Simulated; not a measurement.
Breaking the Cl1–H2 bond in HCl (multiplicity 1 held). Energies count from the point at 1.282 Å.


R- and RO- levels are restricted; in cc, def2 and unpolarised 6-31G sets they are followed outwards from rest. Active spaces are followed from rest. Curves can end on different states.

Correlated levels freeze the cores.

Codes used: unnamed code (Gaussian basis) for Hartree–Fock, density functionals and correlated methods. Each number belongs to the level named beside it.

R-PBE/cc-pV(T+d)Z gives 584.9 kJ/mol for the energy at R = 5.128 Å.

Task: Predict the shift from PBE, with its sign, for: R-r2SCAN/cc-pV(T+d)Z, R-B3LYP/cc-pV(T+d)Z, R-wB97X-V/cc-pV(T+d)Z, R-MP2/cc-pV(T+d)Z, R-CCSD(T)/cc-pV(T+d)Z, SC-NEVPT2 on CASSCF(8,5)/cc-pV(T+d)Z, FIC-MRCISD+Q on CASSCF(8,5)/cc-pV(T+d)Z.

Result: R-r2SCAN/cc-pV(T+d)Z 41.8; R-B3LYP/cc-pV(T+d)Z 56.4; R-wB97X-V/cc-pV(T+d)Z 219.2; R-MP2/cc-pV(T+d)Z -187.2; R-CCSD(T)/cc-pV(T+d)Z -208.0; SC-NEVPT2 on CASSCF(8,5)/cc-pV(T+d)Z -148.2; FIC-MRCISD+Q on CASSCF(8,5)/cc-pV(T+d)Z -149.7 kJ/mol. 3 of 7 lie above PBE; the widest gap is to R-wB97X-V/cc-pV(T+d)Z. At this distance R-CCSD(T), like R-MP2, has turned over and lies below both multireference levels: this is a failure of the method on a closed-shell reference, not the bond's true energy.

Doubts at one or more of the structures used: a restricted determinant that unrestricted orbitals would lower (R-PBE/cc-pV(T+d)Z, R-r2SCAN/cc-pV(T+d)Z, R-B3LYP/cc-pV(T+d)Z, R-wB97X-V/cc-pV(T+d)Z, R-MP2/cc-pV(T+d)Z, R-CCSD(T)/cc-pV(T+d)Z); other coupled-cluster roots lie near (R-CCSD(T)/cc-pV(T+d)Z); T1 above 0.05 (R-CCSD(T)/cc-pV(T+d)Z).

The program is a quantum-chemistry and plane-wave code.
